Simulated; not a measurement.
in.yaml

```yaml
crystal:
  periodic: [false, false, false]
  atoms:
    - {symbol: Ge, position_ang: [0.000000, 0.000000, 0.254906]}
    - {symbol: N, position_ang: [0.000000, 0.000000, -1.477093]}
    - {symbol: H, position_ang: [0.000000, 1.292510, 1.077857]}
    - {symbol: H, position_ang: [0.000000, -1.292509, 1.077857]}
basis:
  gaussian: {orbitals: "6-31G*"}
total_charge: 1
magnetization: {spin_polarized: false, initial_magnetization: 2}
correlation: {active_space: {window: {electrons: 2, orbitals: 1}}}
```

```sh
$ dft run in.yaml --threads 1 --pin off --events-out ev --progress --plain --max-ram 2393MiB
```

Task: How does this run end?

Result: Stopped by an error. The input was made wrong on purpose (impossible active window), so the run isn't a sound calculation of what was asked.
```
509 factors; integrals over basis functions are off by at most 7.3e-4 eV
mean field evaluation 1: about -57960.1989 eV, gradient 3.8e1 eV
mean field evaluation 2: about -57960.2225 eV, gradient 3.8e1 eV
mean field evaluation 4: about -57967.0949 eV, gradient 6.4e0 eV
mean field evaluation 8: about -57967.9856 eV, gradient 7.6e-1 eV
mean field evaluation 16: about -57967.1648 eV, gradient 6.8e0 eV
mean field evaluation 32: about -57967.9186 eV, gradient 4.1e0 eV
mean field -57967.99025054 eV, -2130.2843495922 hartree, gradient 5.0e-6 eV, S^2 2.000000; 4 other end points of the search recorded, 0 dependent functions left out
reference -57967.99025054 eV, -2130.2843495922 hartree; 21, 19 occupied and 33, 35 virtual orbitals, 509 factors
Error: 2 electrons in 1 orbitals form no window around the highest filled level of the reference
```

Timing: the run behind this (4 atoms in its input) lasted 1.1 s of wall time on one thread of Arm Neoverse V2. The host was shared, and the program was a development build.
